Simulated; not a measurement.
**BH2Cl− (SMILES [BH2-]Cl): levels of theory compared**

Aim: a comparison of 5 runs (U-r2SCAN/STO-3G, RPA@PBE/STO-3G, UMP2/STO-3G, UCCSDT(Q)/STO-3G, UCCSDTQ/STO-3G) of BH2Cl−. 

The calculation is run with an electronic-structure code.

## (1) The structure to begin with

The species is BH2Cl− (4 atoms), meant as a doublet with charge -1. SMILES: `[BH2-]Cl`. The H4–B1 distance was set to 1.515 Å, away from the relaxed value.

Bond lengths: B1–Cl2 1.923 Å, B1–H3 1.212 Å. Angles: Cl2–B1–H3 107.8°. A long bond or contact: B1–H4 1.515 Å.

## (2) A single-point energy at U-r2SCAN/STO-3G (run 1)

Contents of in.yaml:

```yaml
basis:
  gaussian: {orbitals: STO-3G}
crystal:
  periodic: [false, false, false]
  atoms:
    - {symbol: B, position_ang: [-0.002555, -0.464043, -0.218552]}
    - {symbol: Cl, position_ang: [1.460345, -0.207363, 1.003468]}
    - {symbol: H, position_ang: [-0.893785, -1.022273, 0.383348]}
    - {symbol: H, position_ang: [-0.353460, 0.884500, -0.812110]}
total_charge: -1
magnetization: {spin_polarized: true, initial_magnetization: 1}
hamiltonian: {xc: r2scan}
accuracy: high
```

The run is started by

```sh
$ dft run in.yaml --threads 1 --pin off --max-ram 2610MiB --events-out events.jsonl --progress --plain --runs-dir runs
```

Log:

```text
Warning: RAYON_NUM_THREADS=1 ignored (pool sized by the plan → 1); use --threads N
Functional definition: r2SCAN
  name "r2SCAN"
  parameter k0 = 0.174
  parameter k1 = 0.065
  parameter a1 = 4.9479
  exchange = r2scan_x(k0 = k0, k1 = k1, a1 = a1)
  correlation = r2scan_c
259 factors; integrals over basis functions are off by at most 1.1e-8 eV
mean field evaluation 1: about -13081.4758 eV, gradient 6.8e0 eV
mean field evaluation 2: about -13081.8559 eV, gradient 4.7e0 eV
mean field evaluation 4: about -13082.0627 eV, gradient 2.5e-1 eV
mean field evaluation 8: about -13082.0177 eV, gradient 5.7e-3 eV
mean field evaluation 16: about -13082.0177 eV, gradient 3.4e-7 eV
mean field -13082.01771672 eV, -480.7552837794 hartree, gradient 4.5e-8 eV, S^2 0.753572; 0 other end points of the search recorded, 0 dependent functions left out
reference -13082.01771740 eV, -480.7552838042 hartree; 13, 12 occupied and 3, 4 virtual orbitals, 259 factors
Total energy: -13082.01771740 eV, -480.7552838042 hartree
```

Run time: 3.3 s. Hardware: 1 thread of Arm Neoverse V1, shared host; peak memory 0.19 GiB.

## (3) The energy at RPA@PBE/STO-3G (run 2)

Edit in.yaml of step 2 so:

```diff
@@ -1,3 +1 @@
-basis:
-  gaussian: {orbitals: STO-3G}
 crystal:
@@ -9,5 +7,8 @@
     - {symbol: H, position_ang: [-0.353460, 0.884500, -0.812110]}
+basis:
+  gaussian: {orbitals: STO-3G}
 total_charge: -1
 magnetization: {spin_polarized: true, initial_magnetization: 1}
-hamiltonian: {xc: r2scan}
+hamiltonian: {xc: pbe}
+correlation: {method: rpa, frozen_orbitals: {B: 1, Cl: 5, H: 0}}
 accuracy: high
```

The run is started by

```sh
$ dft run in.yaml --threads 1 --pin off --max-ram 2610MiB --events-out events.jsonl --progress --plain --runs-dir runs
```

Log:

```text
Warning: RAYON_NUM_THREADS=1 ignored (pool sized by the plan → 1); use --threads N
Functional definition: PBE
  name "PBE"
  parameter kappa = 0.804
  parameter beta = 0.06672455060314922
  exchange = pbe_x(kappa = kappa, mu = beta*pi^2/3)
  correlation = pbe_c(beta = beta)
259 factors; integrals over basis functions are off by at most 1.1e-8 eV
mean field evaluation 1: about -13075.1388 eV, gradient 7.0e0 eV
mean field evaluation 2: about -13075.0929 eV, gradient 6.9e0 eV
mean field evaluation 4: about -13075.6628 eV, gradient 1.1e0 eV
mean field evaluation 8: about -13075.6731 eV, gradient 1.5e-2 eV
mean field evaluation 16: about -13075.6731 eV, gradient 8.5e-8 eV
mean field -13075.67308116 eV, -480.5221227230 hartree, gradient 8.5e-8 eV, S^2 0.752266; 0 other end points of the search recorded, 0 dependent functions left out
6 core orbitals not correlated: weight in the atoms' cores, before any rotation towards them, 1.000 or more for the frozen orbitals, at most 0.000 for the correlated occupied ones
reference -13059.80113273 eV, -479.9388393768 hartree; 7, 6 occupied and 3, 4 virtual orbitals, 259 factors
Total energy: -13062.41413572 eV, -480.0348654656 hartree
```

It took 1.4 s on 1 thread of Arm Neoverse V1, shared host; peak memory 0.11 GiB.

## (4) A single-point energy at UMP2/STO-3G (run 3)

Contents of run.yaml:

```yaml
basis:
  gaussian: {orbitals: STO-3G}
crystal:
  periodic: [false, false, false]
  atoms:
    - {symbol: B, position_ang: [-0.002555, -0.464043, -0.218552]}
    - {symbol: Cl, position_ang: [1.460345, -0.207363, 1.003468]}
    - {symbol: H, position_ang: [-0.893785, -1.022273, 0.383348]}
    - {symbol: H, position_ang: [-0.353460, 0.884500, -0.812110]}
total_charge: -1
magnetization: {spin_polarized: true, initial_magnetization: 1}
correlation: {method: mp2, frozen_orbitals: {B: 1, Cl: 5, H: 0}}
accuracy: high
```

The run is started by

```sh
$ dft run run.yaml --threads 1 --pin off --max-ram 2610MiB --events-out events.jsonl --progress --plain --runs-dir runs
```

Log:

```text
Warning: RAYON_NUM_THREADS=1 ignored (pool sized by the plan → 1); use --threads N
Functional definition: HF
  name "HF"
  exchange = exact_x
  correlation = 0
259 factors; integrals over basis functions are off by at most 1.1e-8 eV
mean field evaluation 1: about -13058.3555 eV, gradient 9.8e0 eV
mean field evaluation 2: about -13058.4107 eV, gradient 9.8e0 eV
mean field evaluation 4: about -13059.9078 eV, gradient 1.4e0 eV
mean field evaluation 8: about -13059.9666 eV, gradient 4.9e-2 eV
mean field -13059.96375531 eV, -479.9448156461 hartree, gradient 3.3e-8 eV, S^2 0.758078; 0 other end points of the search recorded, 0 dependent functions left out
6 core orbitals not correlated: weight in the atoms' cores, before any rotation towards them, 1.000 or more for the frozen orbitals, at most 0.000 for the correlated occupied ones
reference -13059.96375531 eV, -479.9448156461 hartree; 7, 6 occupied and 3, 4 virtual orbitals, 259 factors
second order -1.02675670 eV of doubles, -0.00000000 eV of singles
Total energy: -13060.99051200 eV, -479.9825482588 hartree
```

It took 0.1 s on 1 thread of Arm Neoverse V1, shared host.

Run 4 isn't shown in full; the table further down has it.

## (5) A single-point energy at UCCSDTQ/STO-3G (run 5)

Contents of molecule.yaml:

```yaml
basis:
  gaussian: {orbitals: STO-3G}
crystal:
  periodic: [false, false, false]
  atoms:
    - {symbol: B, position_ang: [-0.002555, -0.464043, -0.218552]}
    - {symbol: Cl, position_ang: [1.460345, -0.207363, 1.003468]}
    - {symbol: H, position_ang: [-0.893785, -1.022273, 0.383348]}
    - {symbol: H, position_ang: [-0.353460, 0.884500, -0.812110]}
total_charge: -1
magnetization: {spin_polarized: true, initial_magnetization: 1}
correlation: {method: ccsdtq, frozen_orbitals: {B: 1, Cl: 5, H: 0}}
accuracy: high
scf: {omitted_lower_state_checks: [cluster_reference, increment]}
```

The run is started by

```sh
$ dft run molecule.yaml --threads 1 --pin off --max-ram 2610MiB --events-out events.jsonl --progress --plain --runs-dir runs
```

Log:

```text
Warning: RAYON_NUM_THREADS=1 ignored (pool sized by the plan → 1); use --threads N
[... 4 set-up lines as earlier in the session ...]
these checks for a lower state are left out or cut short: cluster_reference, increment
259 factors; integrals over basis functions are off by at most 1.1e-8 eV
mean field evaluation 1: about -13058.3555 eV, gradient 9.8e0 eV
mean field evaluation 2: about -13058.4107 eV, gradient 9.8e0 eV
mean field evaluation 4: about -13059.9078 eV, gradient 1.4e0 eV
mean field evaluation 8: about -13059.9666 eV, gradient 4.9e-2 eV
mean field -13059.96375531 eV, -479.9448156461 hartree, gradient 3.3e-8 eV, S^2 0.758078; 0 other end points of the search recorded, 0 dependent functions left out
6 core orbitals not correlated: weight in the atoms' cores, before any rotation towards them, 1.000 or more for the frozen orbitals, at most 0.000 for the correlated occupied ones
reference -13059.96375531 eV, -479.9448156461 hartree; 7, 6 occupied and 3, 4 virtual orbitals, 259 factors
second order -1.02675670 eV of doubles, -0.00000000 eV of singles
cycle   1  -1.32519528 eV  change   -3.0e-1 eV  update   5.1e-2
cycle   2  -1.52051602 eV  change   -2.0e-1 eV  update   2.2e-2
cycle   3  -1.53741610 eV  change   -1.7e-2 eV  update   7.3e-3
cycle   4  -1.54477683 eV  change   -7.4e-3 eV  update   4.2e-3
cycle   5  -1.54613725 eV  change   -1.4e-3 eV  update   1.8e-3
cycle   6  -1.54652035 eV  change   -3.8e-4 eV  update   1.0e-3
cycle   7  -1.54639381 eV  change    1.3e-4 eV  update   4.2e-4
cycle   8  -1.54646047 eV  change   -6.7e-5 eV  update   3.0e-4
cycle   9  -1.54650888 eV  change   -4.8e-5 eV  update   1.2e-4
cycle  10  -1.54648854 eV  change    2.0e-5 eV  update   5.7e-5
cycle  11  -1.54649214 eV  change   -3.6e-6 eV  update   2.0e-5
cycle  12  -1.54648926 eV  change    2.9e-6 eV  update   6.8e-6
cycle  13  -1.54649029 eV  change   -1.0e-6 eV  update   5.5e-6
cycle  14  -1.54649118 eV  change   -8.8e-7 eV  update   2.2e-6
cycle  15  -1.54649171 eV  change   -5.3e-7 eV  update   5.9e-7
cycle  16  -1.54649180 eV  change   -8.5e-8 eV  update   2.5e-7
cycle  17  -1.54649177 eV  change    2.9e-8 eV  update   1.2e-7
cycle  18  -1.54649178 eV  change   -1.7e-8 eV  update   6.9e-8
cycle  19  -1.54649180 eV  change   -1.8e-8 eV  update   3.4e-8
cycle  20  -1.54649181 eV  change   -1.1e-8 eV  update   2.2e-8
cycle  21  -1.54649182 eV  change   -6.0e-9 eV  update   1.2e-8
cycle  22  -1.54649183 eV  change   -7.6e-9 eV  update   1.1e-8
cycle  23  -1.54649183 eV  change   -7.7e-9 eV  update   5.0e-9
cycle  24  -1.54649184 eV  change   -2.4e-9 eV  update   3.0e-9
cycle  25  -1.54649184 eV  change  -5.5e-11 eV  update   1.7e-9
cycle  26  -1.54649184 eV  change   2.6e-10 eV  update   1.5e-9
Total energy: -13061.51024714 eV, -480.0016481728 hartree
Checks for a lower state left out: cluster_reference, increment
```

It took 25 s on 1 thread of Arm Neoverse V1, shared host; peak memory 0.24 GiB.

## (6) The series

```
run             level  frozen core orbitals  energy (Eh)   ⟨S²⟩  wall time
  1   U-r2SCAN/STO-3G                     –  -480.755284  0.754      3.3 s
  2    RPA@PBE/STO-3G                     6  -480.034865  0.752      1.4 s
  3       UMP2/STO-3G                     6  -479.982548  0.758      0.1 s
  4  UCCSDT(Q)/STO-3G                     6  -480.001666  0.758     0.58 s
  5    UCCSDTQ/STO-3G                     6  -480.001648  0.758       25 s
```

## (7) What came out

| quantity | value |
| --- | --- |
| run 5: total energy | -480.00165 Eh |
| run 5: correlation energy (6 core orbitals frozen) | -56.8 mEh |
| run 5: ⟨S²⟩ of the reference determinant | 0.758 |
| run 5: T1 diagnostic | 0.007 |

In runs 1, 2, 3, 4, 5 the basis is minimal, so the values are rough. All runs together took 30 s, the longest 25 s.
